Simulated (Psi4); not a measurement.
**Si2H5O (SMILES O[SiH][SiH3]) at UCAM-B3LYP/aug-cc-pVTZ (density fitting, sweep point 9)**

What is the vertical ionisation energy of Si2H5O at UCAM-B3LYP/aug-cc-pVTZ (density fitting, sweep point 9)? 

Program for the calculation: Psi4 1.11.

**1. The structure to begin with**

Si2H5O: 8 atoms, total charge 0, spin state doublet. As SMILES, `O[SiH][SiH3]`. Geometry: relaxed at PBE0-D4/def2-TZVP. This is one conformer, not always the lowest.

Bond lengths: O1–Si2 1.657 Å, Si2–Si3 2.344 Å, O1–H4 0.959 Å, Si2–H5 1.490 Å, Si3–H6 1.488 Å, Si3–H7 1.491 Å, Si3–H8 1.489 Å. Angles: O1–Si2–Si3 114.2°, O1–Si2–H5 104.7°, Si3–Si2–H5 113.1°, Si2–O1–H4 116.9°, Si2–Si3–H6 108.0°, Si2–Si3–H7 114.5°, Si2–Si3–H8 108.6°, H6–Si3–H7 108.9°, H6–Si3–H8 108.7°, H7–Si3–H8 108.0°.

**2. The energy at UCAM-B3LYP/aug-cc-pVTZ (density fitting, sweep point 9)**

File h5osi2.dat:

```
memory 1600 MB

molecule system {
  0 2
  O     -0.929000     0.938400    -1.717100
  Si     0.090400     1.134000    -0.425000
  Si     0.314200    -0.774200     0.917600
  H     -1.805900     0.598400    -1.530300
  H      1.378700     1.582300    -1.024400
  H      1.190000    -0.426800     2.069000
  H      0.883900    -1.960400     0.216700
  H     -1.030200    -1.148700     1.437600
  symmetry c1
}

set globals {
  basis aug-cc-pVTZ
  reference uks
  puream true
  scf_type df
  dft_radial_points 99
  dft_spherical_points 590
  maxiter 100
}

result = energy('cam-b3lyp')
```

The run is started by

```
psi4 h5osi2.dat h5osi2.out -n 1
```

h5osi2.out:

```text
[...]
  Running in c1 symmetry.
[...]
  Nuclear repulsion =  142.948479423165793
[...]
  Multiplicity = 2
[...]
  Nalpha       = 21
  Nbeta        = 20
[...]
    Number of basis functions: 261
[...]
   @DF-UKS iter   1:  -657.05024737468284   -5.47073e-01   2.80484e-03 ADIIS/DIIS
[...]
   @DF-UKS iter   8:  -657.24151521040085   -3.75967e-07   4.43365e-07 DIIS
[...]
   @S^2 Observed:                7.538943587E-01
[...]
    Orbital Energies [Eh]
    ---------------------
    Alpha Occupied:
       1A    -66.231547     2A    -66.207219     3A    -19.221732
       4A     -5.375139     5A     -5.355369     6A     -3.737220
       7A     -3.733608     8A     -3.731710     9A     -3.714279
      10A     -3.713759    11A     -3.713560    12A     -1.102500
      13A     -0.658572    14A     -0.617127    15A     -0.514316
      16A     -0.466613    17A     -0.445872    18A     -0.420515
      19A     -0.416790    20A     -0.361003    21A     -0.254482
    Alpha Virtual:
      22A     -0.001855    23A      0.015132    24A      0.023807
      25A      0.035048    26A      0.041149    27A      0.041894
[...]
  @DF-UKS Final Energy:  -657.24151521040085
   => Energetics <=
    Nuclear Repulsion Energy =            142.9484794231657929
    One-Electron Energy =               -1193.5921051415568854
    Two-Electron Energy =                 432.7772594364171255
    DFT Exchange-Correlation Energy =     -39.3751489284267961
    Empirical Dispersion Energy =           0.0000000000000000
    VV10 Nonlocal Energy =                  0.0000000000000000
    Total Energy =                       -657.2415152104008484
[...]
 Multipole Moments:
 ------------------------------------------------------------------------------------
     Multipole            Electronic (a.u.)      Nuclear  (a.u.)        Total (a.u.)
 ------------------------------------------------------------------------------------
 L = 1.  Multiply by 2.5417464519 to convert [e a0] to [Debye]
 Dipole X            :         -1.1175934            0.7618317           -0.3557617
 Dipole Y            :          2.5250576           -2.7165735           -0.1915159
 Dipole Z            :         -1.6461679            1.8672778            0.2211098
 Magnitude           :                                                    0.4605804
[...]
```

It took 62 s on 1 thread of Intel Xeon 6975P-C (Granite Rapids), shared host; peak memory 1.5 GiB.

**3. The singlet cation at the same level**

File job.in:

```
memory 1600 MB

molecule geom {
  1 1
  O     -0.929000     0.938400    -1.717100
  Si     0.090400     1.134000    -0.425000
  Si     0.314200    -0.774200     0.917600
  H     -1.805900     0.598400    -1.530300
  H      1.378700     1.582300    -1.024400
  H      1.190000    -0.426800     2.069000
  H      0.883900    -1.960400     0.216700
  H     -1.030200    -1.148700     1.437600
  symmetry c1
}

set {
  reference rks
  puream true
  scf_type df
  dft_radial_points 99
  dft_spherical_points 590
}

e_tot, wfn = energy('cam-b3lyp/aug-cc-pVTZ', return_wfn=True)
print_variables()
```

The run is started by

```
psi4 job.in job.out -n 1
```

job.out:

```text
[...]
  Running in c1 symmetry.
[...]
  Nuclear repulsion =  142.948479423165793
[...]
  Multiplicity = 1
[...]
  Nalpha       = 20
  Nbeta        = 20
[...]
    Number of basis functions: 261
[...]
   @DF-RKS iter   1:  -656.77441549128559   -2.71241e-01   2.65381e-03 DIIS/ADIIS
[...]
   @DF-RKS iter   8:  -656.95309406703632   -9.32506e-07   5.73831e-07 DIIS
[...]
    Orbital Energies [Eh]
    ---------------------
    Doubly Occupied:
       1A    -66.516075     2A    -66.414957     3A    -19.460823
       4A     -5.655567     5A     -5.562597     6A     -4.019772
       7A     -4.012526     8A     -4.010098     9A     -3.923346
      10A     -3.919865    11A     -3.919721    12A     -1.329253
      13A     -0.882519    14A     -0.822793    15A     -0.731905
      16A     -0.690952    17A     -0.661707    18A     -0.609171
      19A     -0.600509    20A     -0.578383
[...]
  @DF-RKS Final Energy:  -656.95309406703632
   => Energetics <=
    Nuclear Repulsion Energy =            142.9484794231657929
    One-Electron Energy =               -1184.1161314905650670
    Two-Electron Energy =                 423.4082615241567282
    DFT Exchange-Correlation Energy =     -39.1937035237937508
    Empirical Dispersion Energy =           0.0000000000000000
    VV10 Nonlocal Energy =                  0.0000000000000000
    Total Energy =                       -656.9530940670363179
[...]
 Multipole Moments:
 ------------------------------------------------------------------------------------
     Multipole            Electronic (a.u.)      Nuclear  (a.u.)        Total (a.u.)
 ------------------------------------------------------------------------------------
 L = 1.  Multiply by 2.5417464519 to convert [e a0] to [Debye]
 Dipole X            :         -0.9471952            0.7618317           -0.1853634
 Dipole Y            :          3.2183643           -2.7165735            0.5017907
 Dipole Z            :         -1.4536089            1.8672778            0.4136688
 Magnitude           :                                                    0.6762214
[...]
```

Wall time 40 s (1 thread of Intel Xeon 6975P-C (Granite Rapids), shared host); peak memory 1.5 GiB.

**4. Results**

At UCAM-B3LYP/aug-cc-pVTZ (density fitting, sweep point 9):

| quantity | value |
| --- | --- |
| doublet Si2H5O: total energy | -657.24152 Eh |
| doublet Si2H5O: dipole moment | 1.17 D |
| doublet Si2H5O: HOMO energy (highest over α and β) | -6.92 eV |
| doublet Si2H5O: LUMO energy (lowest over α and β) | -1.47 eV |
| doublet Si2H5O: ⟨S²⟩ | 0.754 |
| singlet cation: total energy | -656.95309 Eh |
| singlet cation: HOMO energy | -15.74 eV |
| singlet cation: LUMO energy | -8.70 eV |
| singlet cation: HOMO–LUMO gap | 7.04 eV |
| vertical ionisation energy (to the singlet cation) | 7.848 eV |

The vertical ionisation energy comes to 7.85 eV (181 kcal/mol). Only the singlet of the ionised species was computed; a triplet could lie lower.
